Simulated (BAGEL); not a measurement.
**COF2 (carbonyl fluoride): HF/STO-3G (density fitting with cc-pvqz-jkfit)**

What is the vertical electron affinity of COF2 (carbonyl fluoride) at HF/STO-3G (density fitting with cc-pvqz-jkfit)? 

Program for the calculation: BAGEL 1.2.2.

### Step 1. The molecule

COF2: 4 atoms, total charge 0, spin state singlet. As SMILES, `O=C(F)F`. The coordinates come from a PBE0-D4/def2-TZVP relaxation.

Bond lengths: O1–C2 1.169 Å, C2–F3 1.309 Å, C2–F4 1.309 Å. Angles: O1–C2–F3 126.1°, O1–C2–F4 126.1°, F3–C2–F4 107.8°.

### Step 2. The energy at HF/STO-3G (density fitting with cc-pvqz-jkfit)

The input, job.json:

```json
{ "bagel" : [

{
  "title" : "molecule",
  "basis" : "sto-3g",
  "df_basis" : "cc-pvqz-jkfit",
  "angstrom" : "true",
  "geometry" : [
    { "atom" : "O", "xyz" : [   -1.242660,   -0.157400,    0.153910 ] },
    { "atom" : "C", "xyz" : [   -0.091830,   -0.011630,    0.011370 ] },
    { "atom" : "F", "xyz" : [    0.845490,   -0.826670,    0.424670 ] },
    { "atom" : "F", "xyz" : [    0.488990,    0.995700,   -0.589960 ] }
  ]
},
{ "title" : "hf" },
{ "title" : "print", "file" : "orbitals.molden", "orbitals" : "true" }

]}
```

Started as:

```console
$ BAGEL_NUM_THREADS=1 BAGEL job.json > job.out
```

Log:

```text
* using 1 threads per process

  ===============================================================
  ===============================================================

  *** Geometry ***

  { "atom" : "O", "xyz" : [     -2.348287,     -0.297443,      0.290848 ] },
  { "atom" : "C", "xyz" : [     -0.173534,     -0.021978,      0.021486 ] },
  { "atom" : "F", "xyz" : [      1.597745,     -1.562180,      0.802510 ] },
  { "atom" : "F", "xyz" : [      0.924057,      1.881600,     -1.114863 ] },

  Number of auxiliary basis functions:      424

  Since a DF basis is specified, we compute 2- and 3-index integrals:
    o Being stored without compression. Storage requirement is 0.001 GB

  Number of basis functions:       20
  Number of electrons      :       32

    * METHOD: MOLECULE                             0.11

  *** RHF ***

  === Nuclear Repulsion ===
   120.1364229408

      * DIIS with orbital gradients will be used.

  === RHF iteration (sto-3g) ===
      0       -307.09656874          0.04336542           0.01
      1       -307.25248680          0.02251130           0.01
      2       -307.29766397          0.00319223           0.01
      3       -307.29956762          0.00132578           0.01
      4       -307.30021716          0.00031806           0.01
      5       -307.30025637          0.00004867           0.01
      6       -307.30025710          0.00001335           0.01
      7       -307.30025714          0.00000132           0.01
      8       -307.30025714          0.00000034           0.01
      9       -307.30025714          0.00000006           0.01
     10       -307.30025714          0.00000002           0.01
     11       -307.30025714          0.00000000           0.01
    * SCF iteration converged.

    * Permanent dipole moment:
           (   -0.345198,    -0.043729,     0.042759) a.u.

    * METHOD: HF                                   0.14

    * METHOD: PRINT                                0.00

  ===============================================================
```

It took 0.42 s on 1 thread of Arm Neoverse V2, shared host; peak memory 0.084 GiB.

### Step 3. The doublet anion, same level

job.json: that of step 2 with these lines changed.

```diff
@@ -14,4 +14,12 @@
 },
-{ "title" : "hf" },
-{ "title" : "print", "file" : "orbitals.molden", "orbitals" : "true" }
+{
+  "title" : "uhf",
+  "charge" : -1,
+  "nopen" : 1
+},
+{
+  "title" : "print",
+  "file" : "orbitals.molden",
+  "orbitals" : "true"
+}
```

Started as:

```console
$ BAGEL_NUM_THREADS=1 BAGEL job.json > job.out
```

Log:

```text
* using 1 threads per process

  ===============================================================
  ===============================================================

  *** Geometry ***

  { "atom" : "O", "xyz" : [     -2.348287,     -0.297443,      0.290848 ] },
  { "atom" : "C", "xyz" : [     -0.173534,     -0.021978,      0.021486 ] },
  { "atom" : "F", "xyz" : [      1.597745,     -1.562180,      0.802510 ] },
  { "atom" : "F", "xyz" : [      0.924057,      1.881600,     -1.114863 ] },

  Number of auxiliary basis functions:      424

  Since a DF basis is specified, we compute 2- and 3-index integrals:
    o Being stored without compression. Storage requirement is 0.001 GB

  Number of basis functions:       20
  Number of electrons      :       32

    * METHOD: MOLECULE                             0.10

  *** Open-shell HF ***

  === Nuclear Repulsion ===
   120.1364229408

      * DIIS with orbital gradients will be used.

  === UHF iteration (sto-3g) ===
      0       -306.92994974          0.05089939           0.02
      1       -307.01639440          0.01477436           0.02
      2       -307.02391931          0.00401816           0.02
      3       -307.02519299          0.00209530           0.02
      4       -307.02596398          0.00081740           0.02
      5       -307.02609234          0.00012078           0.02
      6       -307.02609612          0.00001715           0.02
      7       -307.02609651          0.00000295           0.02
      8       -307.02609658          0.00000136           0.02
      9       -307.02609660          0.00000038           0.02
     10       -307.02609660          0.00000014           0.02
     11       -307.02609660          0.00000005           0.02
     12       -307.02609660          0.00000001           0.02
    * SCF iteration converged.

    * S^2 (UHF) is 0.7538

    * Permanent dipole moment:
           (   -0.857304,    -0.108595,     0.106186) a.u.

    * METHOD: UHF                                  0.28

    * METHOD: PRINT                                0.00

  ===============================================================
```

Run time: 0.57 s. Hardware: 1 thread of Arm Neoverse V2, shared host; peak memory 0.084 GiB.

### Step 4. Summary of results

Level: HF/STO-3G (density fitting with cc-pvqz-jkfit).

| quantity | value |
| --- | --- |
| singlet COF2: total energy | -307.30026 Eh |
| singlet COF2: dipole moment | 0.89 D |
| singlet COF2: HOMO energy | -11.32 eV |
| singlet COF2: LUMO energy | 7.98 eV |
| singlet COF2: HOMO–LUMO gap | 19.30 eV |
| doublet anion: total energy | -307.02610 Eh |
| doublet anion: ⟨S²⟩ | 0.754 |
| vertical electron affinity (to the doublet anion) | -7.460 eV |

The anion lies 7.46 eV (720 kJ/mol) above the neutral: the electron isn't bound at this level, and such a value depends on the basis. Without diffuse functions anions come out too high. Hartree–Fock misses the correlation that binds many anions. In a minimal basis such a difference can be off by several eV, whatever the method.
